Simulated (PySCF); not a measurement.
Maleonitrile, C₄H₂N₂.
Geometry (GFN2-xTB, Å), atoms numbered from 1 in this order:
```xyz
8
C4H2N2 angstrom
N      1.990    1.607    0.415
C      1.401    0.649    0.196
C      0.705   -0.546   -0.076
C     -0.632   -0.617   -0.133
C     -1.469    0.498    0.076
N     -2.171    1.388    0.240
H      1.323   -1.419   -0.241
H     -1.138   -1.549   -0.346
```

Computed with PySCF, TDDFT wB97X-D/def2-SVPD, vertical, gas phase, core orbitals frozen in the response.

Kohn–Sham orbitals with the atoms that hold most of them (Löwdin shares over 4%, at most four atoms; ? is withheld):

```json
{"orbital": "LUMO+2", "ε (eV)": "2.39", "atoms": "C5 20%, C2 19%, N6 18%, N1 18%"}
{"orbital": "LUMO+1", "ε (eV)": "1.27", "atoms": "C3 15%, C4 15%, H8 12%, H7 12%"}
{"orbital": "LUMO", "ε (eV)": "?", "atoms": "?"}
{"orbital": "HOMO", "ε (eV)": "-10.71", "atoms": "C3 20%, C4 20%, N6 17%, N1 17%"}
{"orbital": "HOMO-1", "ε (eV)": "-12.37", "atoms": "?"}
{"orbital": "HOMO-2", "ε (eV)": "-12.43", "atoms": "N1 24%, N6 24%, C2 18%, C5 18%"}
{"orbital": "HOMO-3", "ε (eV)": "-12.97", "atoms": "N1 23%, N6 23%, C2 22%, C5 22%"}
```

(1) Give the leading atoms of the LUMO.

(2) Which atoms hold the HOMO-1, and with what shares?

(3) What is the LUMO energy, and the HOMO–LUMO gap?

Results:

(1) C3 (bonded to 2 C and H) 25%; C4 (bonded to 2 C and H) 25%; N1 (bonded to C) 12%; N6 (bonded to C) 12%. By element: carbon 51% or more, nitrogen 24%.

(2) N6 (bonded to C) 26%; N1 (bonded to C) 26%; C5 (bonded to C and N) 21%; C2 (bonded to C and N) 20%. By element: nitrogen 52%, carbon 41% or more.

(3) ε(LUMO) = -1.40 eV; the gap is 9.31 eV (0.3422 hartree).

The HOMO–LUMO gap is 9.31 eV. Where does the response calculation put the lowest singlet, and from which orbitals?

S1 is at 5.57 eV (f = 0.362), 3.74 eV below the gap, made of HOMO→LUMO (94%). 

Give energy, strength and leading configuration of S1, S2, S3 and S4, and follow the Löwdin shares of the leading atoms from the occupied to the empty orbital.

- S1 (5.57 eV, f 0.362), HOMO→LUMO (94%): C3 20% → 25%, C4 20% → 25%
- S2 (5.88 eV, f 0.0000), HOMO-2→LUMO (96%): N1 24% → 12%, N6 24% → 12%, C3 at most 17% → 25%, C4 at most 17% → 25%
- S3 (5.89 eV, f 0.0001), HOMO-1→LUMO (95%): N6 26% → 12%, N1 26% → 12%, C3 at most 8% → 25%, C4 at most 8% → 25%
- S4 (7.00 eV, f 0.0000), HOMO→LUMO+1 (82%): C3 20% → 15%, C4 20% → 15%

Time and hardware: the TDDFT wB97X-D/def2-SVPD run behind this (8 atoms in its input) took 15 s of wall time on one thread (processor not recorded).
